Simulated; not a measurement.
A run for the program: R-revPBE/def2-TZVPPD on CH4O (SMILES CO). Files ending in .json are basis or fitting sets from the Basis Set Exchange.

Input:
```yaml
crystal:
  periodic: [false, false, false]
  atoms:
    - {symbol: C, position_ang: [0.18949797, -0.32847337, 4.31525397]}
    - {symbol: O, position_ang: [-1.05900624, 0.15267390, 3.84304941]}
    - {symbol: H, position_ang: [0.67341676, -0.99923569, 3.59583655]}
    - {symbol: H, position_ang: [-0.01012288, -0.89167492, 5.22603537]}
    - {symbol: H, position_ang: [0.88232549, 0.48537233, 4.55798746]}
    - {symbol: H, position_ang: [-0.90838360, 0.63245724, 3.02270751]}
basis:
  gaussian:
    orbitals: def2-TZVPPD.json
hamiltonian:
  xc: {name: revPBE}
scf: {lower_state_search: off}
```

The log:

```
WARN dft: RAYON_NUM_THREADS=1 ignored (pool sized by the plan → 1); use --threads N
Functional definition: revPBE
these checks for a lower state are left out or cut short: stability, starts, cluster_reference, orbital_swaps, neighbouring_geometries, increment
integrals: 0.03 GiB planned
594 factors; their error is unknown
mean field: 0.38 GiB planned
mean field evaluation 1: about -3142.6594 eV, gradient 5.8e1 eV
mean field evaluation 2: about -3122.6493 eV, gradient 1.1e2 eV
mean field evaluation 4: about -3149.3040 eV, gradient 8.0e0 eV
mean field evaluation 8: about -3149.4273 eV, gradient 2.2e-2 eV
mean field evaluation 16: about -3149.4068 eV, gradient 1.2e-5 eV
mean field -3149.40680687 eV, -115.7385654079 hartree, gradient 2.4e-6 eV, S^2 0.000000; 0 other end points of the search recorded, 0 dependent functions left out
reference -3149.40685815 eV, -115.7385672923 hartree; 9, 9 occupied and 136, 136 virtual orbitals, 594 factors
Total energy: -3149.40685815 eV, -115.7385672923 hartree
Checks for a lower state left out: stability, starts, cluster_reference, orbital_swaps, neighbouring_geometries, increment
```

Self-consistency was reached.

Cost: very roughly 0.9 core-seconds.
